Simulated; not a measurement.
Saddle point of C2H5FOS, closed shell (C₂H₄OS ([CH3][C]([O])[SH]) + HF → C₂H₄OS (C=C(O)S) + HF; bonds formed: H1–F7, O5–H6; bonds broken: H1–C2, H6–F7), PBE0-D4/def2-TZVP structure:

```
10
angstrom
H 0.4315 0.5773 1.2466
C 0.7402 -0.5502 0.5430
C -0.1882 -0.2829 -0.4796
S -1.1577 -1.5415 -1.1569
O -0.4092 0.9224 -0.8784
H -0.0953 1.5257 -0.0711
F 0.2290 1.7633 1.2655
H 0.7445 -1.5523 0.9541
H 1.7326 -0.1414 0.3487
H -2.0275 -0.7202 -1.7716
```

Energies are electronic, without zero-point energy. Barriers and step energies count from the start structure reached by relaxing down the imaginary mode; all methods use the PBE0-D4 structures, on which another method's saddle can fall below an end. Program: an electronic-structure code. Basis: def2-TZVPP, with def2-QZVPP for the basis limit. Cores are frozen in the correlated methods. B3LYP uses VWN-RPA correlation. Extrapolation: Hartree–Fock as exp(−7.88 √X), correlation as X^−2.97.

```tsv
method	barrier (kJ/mol)	step energy (kJ/mol)
SPW92	91.3	90.5
PBE-D4	?	101.2
BLYP-D4	146.9	105.1
r2SCAN-D4	141.4	102.7
B97M-V	161.5	103.5
PBE0-D4	150.8	99.4
B3LYP-D4	159.8	103.1
r2SCAN0-D4	156.0	100.1
BHLYP-D4	181.8	102.8
CAM-B3LYP-D4	?	102.4
wB97X-V	166.7	104.1
wB97M-V	162.9	97.3
B2PLYP	167.4	105.1
PBE-QIDH	166.1	101.0
RPA on PBE	?	103.7
HF	235.3	111.6
MP2	170.6	99.8
CCSD	187.7	100.4
CCSD(T)	176.4	100.2
```

(1) Fill in the withheld barriers. (To be estimated.)

The T1 diagnostic stays at or below 0.017.

## Answers

(1) Computed: RPA on PBE 172.7; PBE-D4 131.6; CAM-B3LYP-D4 160.0 kJ/mol. Each is the energy of the saddle less that of the start structure, by the same method.

For comparison, the barrier by CCSD(T) at an estimated basis limit (MP2 extrapolated from triple and quadruple zeta, plus CCSD(T) − MP2 in triple zeta) is 176.2 kJ/mol.

Labels in which every atom is bracketed show which atoms are joined, not bond orders.

For scale, one of the runs: CCSD(T)/def2-TZVPP, 236 basis functions, launched by `dft run in.yaml --threads 4 --pin off --events-out ev --progress --plain --max-ram 9574MiB`. Hardware: 4 CPU threads of a Oxide Virtual Turin-like, shared host. Wall time 85 s; peak host memory 4.6 GiB.
